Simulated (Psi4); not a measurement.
# O3 (ozone): MP2/3-21G (density fitting, density fitting for correlation, sweep point 2)

What is the vertical singlet–triplet gap of O3 (ozone) at MP2/3-21G (density fitting, density fitting for correlation, sweep point 2)? 

The results are computed with Psi4 1.11.

### 1 The system as given

O3 has 3 atoms, charge 0, and is taken as a singlet. SMILES: `O=[O+][O-]`. Geometry: relaxed at PBE0-D4/def2-TZVP.

Bond lengths: O1–O2 1.238 Å, O2–O3 1.238 Å. Angles: O1–O2–O3 118.4°.

### 2 The energy at MP2/3-21G (density fitting, density fitting for correlation, sweep point 2)

File calc.dat:

```
memory 1600 mb

molecule {
  0 1
  O      0.848700    -0.535900     0.409500
  O     -0.228900    -0.317600    -0.159400
  O     -0.619800     0.853500    -0.250100
  units angstrom
  symmetry c1
}

set basis 3-21G
set puream true
set scf_type df
set num_frozen_docc 3

energy('mp2')
```

Launch:

```bash
$ psi4 calc.dat calc.out -n 1
```

calc.out:

```text
[...]
  Running in c1 symmetry.
[...]
  Nuclear repulsion =   70.641648328371076
[...]
  Multiplicity = 1
[...]
  Nalpha       = 12
  Nbeta        = 12
[...]
    Number of basis functions: 27
[...]
   @DF-RHF iter   1:  -222.79034339179620   -2.90311e-01   2.44117e-02 DIIS/ADIIS
[...]
   @DF-RHF iter  13:  -222.97794381277674   -4.26326e-13   3.24977e-09 DIIS
[...]
    Orbital Energies [Eh]
    ---------------------
    Doubly Occupied:
       1A    -20.817074     2A    -20.603063     3A    -20.602456
       4A     -1.804538     5A     -1.459016     6A     -1.064385
       7A     -0.841327     8A     -0.807735     9A     -0.783847
      10A     -0.556822    11A     -0.529906    12A     -0.477714
[...]
  @DF-RHF Final Energy:  -222.97794381277674
   => Energetics <=
    Nuclear Repulsion Energy =             70.6416483283710761
    One-Electron Energy =                -446.5434173341758424
    Two-Electron Energy =                 152.9238251930280512
    Total Energy =                       -222.9779438127767435
[...]
 Multipole Moments:
 ------------------------------------------------------------------------------------
     Multipole            Electronic (a.u.)      Nuclear  (a.u.)        Total (a.u.)
 ------------------------------------------------------------------------------------
 L = 1.  Multiply by 2.5417464519 to convert [e a0] to [Debye]
 Dipole X            :         -0.1532582            0.0000000           -0.1532582
 Dipole Y            :         -0.1762142            0.0000000           -0.1762142
 Dipole Z            :          0.0000000            0.0000000            0.0000000
 Magnitude           :                                                    0.2335370
[...]
```

Run time: 1.4 s. Hardware: 1 thread of Intel Xeon 6975P-C (Granite Rapids), shared host; peak memory 0.18 GiB.

### 3 The triplet

File input.inp:

```
memory 1600 MB

molecule {
  0 3
  O      0.848700    -0.535900     0.409500
  O     -0.228900    -0.317600    -0.159400
  O     -0.619800     0.853500    -0.250100
  symmetry c1
}

set {
  basis           3-21G
  reference       uhf
  puream          true
  scf_type        df
  num_frozen_docc 3
  maxiter         150
}

e_tot = energy("mp2")
```

Launch:

```bash
$ psi4 input.inp input.out -n 1
```

input.out:

```text
[...]
  Running in c1 symmetry.
[...]
  Nuclear repulsion =   70.641648328371076
[...]
  Multiplicity = 3
[...]
  Nalpha       = 13
  Nbeta        = 11
[...]
    Number of basis functions: 27
[...]
   @DF-UHF iter   1:  -222.80821590595886   -3.08184e-01   2.17867e-02 ADIIS/DIIS
[...]
   @DF-UHF iter  18:  -222.97005869588023   -1.02318e-12   9.59364e-09 DIIS
[...]
   @S^2 Observed:                2.053650599E+00
[...]
    Orbital Energies [Eh]
    ---------------------
    Alpha Occupied:
       1A    -20.796385     2A    -20.605930     3A    -20.605352
       4A     -1.829565     5A     -1.491892     6A     -1.134209
       7A     -0.932318     8A     -0.866522     9A     -0.814651
      10A     -0.640083    11A     -0.589266    12A     -0.585340
      13A     -0.512850
    Alpha Virtual:
      14A      0.329134    15A      0.445844    16A      1.529111
      17A      1.553782    18A      1.608828    19A      1.676865
      20A      1.701423    21A      1.741988    22A      1.773510
      23A      1.840831    24A      2.071914    25A      2.529100
[...]
  @DF-UHF Final Energy:  -222.97005869588023
   => Energetics <=
    Nuclear Repulsion Energy =             70.6416483283710761
    One-Electron Energy =                -446.7358010164992947
    Two-Electron Energy =                 153.1240939922480209
    Total Energy =                       -222.9700586958802262
  UHF NO Occupations:
  HONO-2 :   11  A 1.9823799
  HONO-1 :   12  A 1.0000000
[...]
 Multipole Moments:
 ------------------------------------------------------------------------------------
     Multipole            Electronic (a.u.)      Nuclear  (a.u.)        Total (a.u.)
 ------------------------------------------------------------------------------------
 L = 1.  Multiply by 2.5417464519 to convert [e a0] to [Debye]
 Dipole X            :         -0.1303690            0.0000000           -0.1303690
 Dipole Y            :         -0.1498702            0.0000000           -0.1498702
 Dipole Z            :          0.0000000            0.0000000            0.0000000
 Magnitude           :                                                    0.1986382
[...]
```

Wall time 1.5 s (1 thread of Intel Xeon 6975P-C (Granite Rapids), shared host); peak memory 0.19 GiB.

### 4 Summary of results

Level: MP2/3-21G (density fitting, density fitting for correlation, sweep point 2), 3 core orbitals frozen.

| quantity | value |
| --- | --- |
| singlet: total energy | -223.41941 Eh |
| singlet: HOMO energy (Hartree–Fock orbitals) | -13.00 eV |
| singlet: LUMO energy (Hartree–Fock orbitals) | -0.67 eV |
| singlet: HOMO–LUMO gap (Hartree–Fock orbitals) | 12.33 eV |
| singlet: correlation energy (3 core orbitals frozen) | -441.5 mEh |
| triplet: total energy | -223.34600 Eh |
| triplet: HOMO energy (Hartree–Fock orbitals) (highest over α and β) | -11.50 eV |
| triplet: LUMO energy (Hartree–Fock orbitals) (lowest over α and β) | -0.72 eV |
| triplet: correlation energy (3 core orbitals frozen) | -375.9 mEh |
| triplet: ⟨S²⟩ of the reference determinant | 2.054 |
| vertical energy of the triplet above the singlet | 1.997 eV |

In words: At this shape the triplet lies 2.00 eV (46 kcal/mol) above the singlet.
